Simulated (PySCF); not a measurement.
Method: PBE0-D4/def2-TZVP run with PySCF. Isolated molecules, 0 K electronic values unless said otherwise. One relaxed conformer stands for a flexible species; it need not be the lowest. 

Reference species (SMILES): `[OH]` (neutral, multiplicity 2).

```yaml
highest_occupied_spin_orbital: -9.09 eV
```

Changed species: `O[C](O)O` (radical fragment; the reference has radical fragment).

Question: Give the shifts of the highest occupied spin orbital.

Answer: the highest occupied spin orbital rises by 4.04 eV, to -5.05 eV.
